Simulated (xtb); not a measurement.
# C4H5O− (SMILES C#CCC[O-]): GFN2-xTB, part 2 of 2

xtb 6.7.1. Earlier steps stand in the parts before.

**3. Doublet neutral C4H5O, same level**

File start.xyz:

```xyz
10
C4H5O
C     -2.20750     0.57612    -0.32247
C     -1.19276    -0.01673    -0.06971
C      0.03107    -0.67855     0.25909
C      1.34342     0.23217    -0.06567
O      1.71464     0.26681    -1.29488
H     -3.07157     1.11686    -0.57592
H      0.03969    -0.92725     1.32776
H      0.13635    -1.59411    -0.32848
H      2.11774    -0.22123     0.66229
H      1.08891     1.24590     0.40799
```

Started as:

```console
$ xtb start.xyz --grad --gfn2 --uhf 1 | tee out.txt
```

Output:

```text
* xtb version 6.7.1
   ID    Z sym.   atoms
    1    6 C      1-4
    2    8 O      5
    3    1 H      6-10

           -------------------------------------------------
          |                Calculation Setup                |
           -------------------------------------------------

          program call               : xtb start.xyz --grad --gfn2 --uhf 1
          coordinate file            : start.xyz
          omp threads                :                     1

           -------------------------------------------------
          |                 G F N 2 - x T B                 |
           -------------------------------------------------

      * Hamiltonian:
        H0-scaling (s, p, d)           1.850000    2.230000    2.230000
        zeta-weighting                 0.500000
      * Dispersion:
        s8                             2.700000
        a1                             0.520000
        a2                             5.000000
        s9                             5.000000
      * Repulsion:
        kExp                           1.500000    1.000000
        rExp                           1.000000
      * Coulomb:
        alpha                          2.000000
        third order                    shell-resolved
        anisotropic                    true
        a3                             3.000000
        a5                             4.000000
        cn-shift                       1.200000
        cn-exp                         4.000000
        max-rad                        5.000000

          ...................................................
          :                      SETUP                      :
          :.................................................:
          :  # basis functions                  25          :
          :  # atomic orbitals                  25          :
          :  # shells                           15          :
          :  # electrons                        27          :
          :  max. iterations                   250          :
          :  Hamiltonian                  GFN2-xTB          :
          :  restarted?                      false          :
          :  GBSA solvation                  false          :
          :  PC potential                    false          :
          :  electronic temp.          300.0000000     K    :
          :  accuracy                    1.0000000          :
          :  -> integral cutoff          0.2500000E+02      :
          :  -> integral neglect         0.1000000E-07      :
          :  -> SCF convergence          0.1000000E-05 Eh   :
          :  -> wf. convergence          0.1000000E-03 e    :
          :  Broyden damping             0.4000000          :
          :  net charge                          0          :
          :  unpaired electrons                  1          :
          ...................................................

 iter      E             dE          RMSdq      gap      omega  full diag
   1    -15.1942834 -0.151943E+02  0.632E+00    6.31       0.0  T
   2    -15.2188826 -0.245992E-01  0.351E+00    4.72       1.0  T
   3    -15.2068848  0.119978E-01  0.277E+00    6.21       1.0  T
   4    -15.2331728 -0.262880E-01  0.744E-01    5.51       1.0  T
   5    -15.2381542 -0.498147E-02  0.563E-01    5.82       1.0  T
   6    -15.2384835 -0.329245E-03  0.533E-01    5.86       1.0  T
   7    -15.2384656  0.178356E-04  0.455E-01    5.86       1.0  T
   8    -15.2388132 -0.347531E-03  0.110E-01    5.78       1.0  T
   9    -15.2389077 -0.945486E-04  0.267E-02    5.82       1.2  T
  10    -15.2389089 -0.115792E-05  0.690E-03    5.82       4.6  T
  11    -15.2389087  0.185557E-06  0.911E-03    5.82       3.5  T
  12    -15.2389090 -0.334671E-06  0.139E-03    5.82      22.7  T
  13    -15.2389091 -0.163392E-07  0.561E-04    5.82      56.4  T
  14    -15.2389091 -0.184320E-08  0.136E-04    5.82     233.3  T

   *** convergence criteria satisfied after 14 iterations ***

         #    Occupation            Energy/Eh            Energy/eV
      -------------------------------------------------------------
         1        2.0000           -0.6903009             -18.7840
       ...           ...                  ...                  ...
         8        2.0000           -0.5196715             -14.1410
         9        2.0000           -0.4998587             -13.6018
        10        2.0000           -0.4924125             -13.3992
        11        2.0000           -0.4426355             -12.0447
        12        2.0000           -0.4286995             -11.6655
        13        1.6550           -0.3957428             -10.7687
        14        1.3450           -0.3945245             -10.7356 (HOMO)
        15                         -0.1807407              -4.9182 (LUMO)
        16                         -0.1731372              -4.7113
        17                          0.0184065               0.5009
        18                          0.0550133               1.4970
        19                          0.0740962               2.0163
       ...                                ...                  ...
        25                          1.3935677              37.9209
      -------------------------------------------------------------
                  HL-Gap            0.2137837 Eh            5.8174 eV
             Fermi-level           -0.3413831 Eh           -9.2895 eV

 SCC (total)                   0 d,  0 h,  0 min,  0.005 sec
 SCC setup                      ...        0 min,  0.000 sec (  1.789%)
 Dispersion                     ...        0 min,  0.000 sec (  1.107%)
 classical contributions        ...        0 min,  0.000 sec (  0.397%)
 integral evaluation            ...        0 min,  0.001 sec ( 12.679%)
 iterations                     ...        0 min,  0.003 sec ( 55.824%)
 molecular gradient             ...        0 min,  0.001 sec ( 25.605%)
 printout                       ...        0 min,  0.000 sec (  2.389%)

         :::::::::::::::::::::::::::::::::::::::::::::::::::::
         ::                     SUMMARY                     ::
         :::::::::::::::::::::::::::::::::::::::::::::::::::::
         :: total energy             -15.000077216799 Eh    ::
         :: gradient norm              0.037933132309 Eh/a0 ::
         :: HOMO-LUMO gap              5.817351061313 eV    ::
         ::.................................................::
         :: SCC energy               -15.238906165191 Eh    ::
         :: -> isotropic ES            0.027516362649 Eh    ::
         :: -> anisotropic ES         -0.000381745672 Eh    ::
         :: -> anisotropic XC          0.010357454581 Eh    ::
         :: -> dispersion             -0.004559652613 Eh    ::
         :: repulsion energy           0.238828948392 Eh    ::
         :: add. restraining           0.000000000000 Eh    ::
         :: total charge               0.000000000000 e     ::
         :::::::::::::::::::::::::::::::::::::::::::::::::::::

           -------------------------------------------------
          |                Property Printout                |
           -------------------------------------------------

    * Orbital Energies and Occupations

         #    Occupation            Energy/Eh            Energy/eV
      -------------------------------------------------------------
         1        2.0000           -0.6903009             -18.7840
         2        2.0000           -0.6471721             -17.6105
         3        2.0000           -0.6266224             -17.0513
         4        2.0000           -0.6007659             -16.3477
         5        2.0000           -0.5582234             -15.1900
         6        2.0000           -0.5438866             -14.7999
         7        2.0000           -0.5341563             -14.5351
         8        2.0000           -0.5196715             -14.1410
         9        2.0000           -0.4998587             -13.6018
        10        2.0000           -0.4924125             -13.3992
        11        2.0000           -0.4426355             -12.0447
        12        2.0000           -0.4286995             -11.6655
        13        1.6550           -0.3957428             -10.7687
        14        1.3450           -0.3945245             -10.7356 (HOMO)
        15                         -0.1807407              -4.9182 (LUMO)
        16                         -0.1731372              -4.7113
        17                          0.0184065               0.5009
        18                          0.0550133               1.4970
        19                          0.0740962               2.0163
        20                          0.1065658               2.8998
        21                          0.1726897               4.6991
        22                          0.2003048               5.4506
        23                          0.3311805               9.0119
        24                          0.3577900               9.7360
        25                          1.3935677              37.9209
      -------------------------------------------------------------
                  HL-Gap            0.2137837 Eh            5.8174 eV
             Fermi-level           -0.3413831 Eh           -9.2895 eV

     #   Z          covCN         q      C6AA      α(0)
     1   6 C        1.909    -0.088    33.509     9.349
     2   6 C        1.962    -0.000    31.083     9.003
     3   6 C        3.784    -0.045    21.390     6.588
     4   6 C        3.636     0.149    18.527     6.193
     5   8 O        0.855    -0.368    21.047     6.151
     6   1 H        0.928     0.095     1.835     2.118
     7   1 H        0.924     0.065     2.142     2.289
     8   1 H        0.924     0.085     1.927     2.171
     9   1 H        0.910     0.064     2.159     2.299
    10   1 H        0.913     0.043     2.412     2.430

 Mol. C6AA /au·bohr⁶  :       1025.730166
 Mol. C8AA /au·bohr⁸  :      23868.796534
 Mol. α(0) /au        :         48.590147

Wiberg/Mayer (AO) data.
largest (>0.10) Wiberg bond orders for each atom

 ---------------------------------------------------------------------------
     #   Z sym  total        # sym  WBO       # sym  WBO       # sym  WBO
 ---------------------------------------------------------------------------
     1   6 C    3.910 --     2 C    2.802     6 H    0.968
     2   6 C    3.963 --     1 C    2.802     3 C    1.101
     3   6 C    3.898 --     2 C    1.101     7 H    0.953     8 H    0.949
                             4 C    0.802
     4   6 C    3.906 --     5 O    1.331    10 H    0.886     9 H    0.853
                             3 C    0.802
     5   8 O    1.505 --     4 C    1.331
     6   1 H    0.990 --     1 C    0.968
     7   1 H    0.992 --     3 C    0.953
     8   1 H    0.989 --     3 C    0.949
     9   1 H    0.910 --     4 C    0.853
    10   1 H    0.919 --     4 C    0.886
 ---------------------------------------------------------------------------

Topologies differ in total number of bonds
Writing topology from bond orders to xtbtopo.mol

molecular dipole:
                 x           y           z       tot (Debye)
 q only:       -0.629      -0.254       1.033
   full:       -0.660      -0.252       1.265       3.683
molecular quadrupole (traceless):
                xx          xy          yy          xz          yz          zz
 q only:        0.049      -1.748       2.198       5.441       0.349      -2.247
  q+dip:        1.670      -4.511       2.675       8.106       0.140      -4.345
   full:        0.753      -2.826       2.860       7.408       0.349      -3.613

           -------------------------------------------------
          | TOTAL ENERGY              -15.000077216799 Eh   |
          | GRADIENT NORM               0.037933132309 Eh/α |
          | HOMO-LUMO GAP               5.817351061313 eV   |
           -------------------------------------------------

------------------------------------------------------------------------
------------------------------------------------------------------------
 total:
 * wall-time:     0 d,  0 h,  0 min,  0.015 sec
 *  cpu-time:     0 d,  0 h,  0 min,  0.015 sec
 * ratio c/w:     1.000 speedup
 SCF:
 * wall-time:     0 d,  0 h,  0 min,  0.005 sec
 *  cpu-time:     0 d,  0 h,  0 min,  0.005 sec
 * ratio c/w:     0.999 speedup
```

Standard error:

```text
normal termination of xtb
```

Wall time 0.043 s (1 thread of Intel Xeon Platinum 8488C (Sapphire Rapids), shared host).

**4. Summary of results**

This closing draws on all 2 parts.

Level: GFN2-xTB.

| quantity | value |
| --- | --- |
| singlet C4H5O−: total energy | -15.25809 Eh |
| singlet C4H5O−: HOMO energy | -2.96 eV |
| singlet C4H5O−: LUMO energy | 0.46 eV |
| singlet C4H5O−: HOMO–LUMO gap | 3.42 eV |
| singlet C4H5O−: dispersion energy | -15.63 kJ/mol |
| singlet C4H5O−: largest force on an atom | 0.012 eV/Å |
| singlet C4H5O−: mean polarisability (D4 model) | 54.8 bohr³ |
| doublet neutral C4H5O: total energy | -15.00008 Eh |
| doublet neutral C4H5O: dipole moment | 3.68 D |
| doublet neutral C4H5O: HOMO energy (partly filled) | -10.74 eV |
| doublet neutral C4H5O: LUMO energy | -4.92 eV |
| doublet neutral C4H5O: dispersion energy | -11.97 kJ/mol |
| doublet neutral C4H5O: largest force on an atom | 1.467 eV/Å |
| doublet neutral C4H5O: mean polarisability (D4 model) | 48.6 bohr³ |
| vertical detachment energy (to the doublet neutral) | 7.021 eV |

What this shows: The vertical ionisation energy comes to 7.02 eV (677 kJ/mol). xTB total energies overstate such differences by several eV unless an empirical shift is taken off; none is applied here. Mulliken charges (singlet C4H5O−) run from -0.73 on O5 to +0.21 on C4.
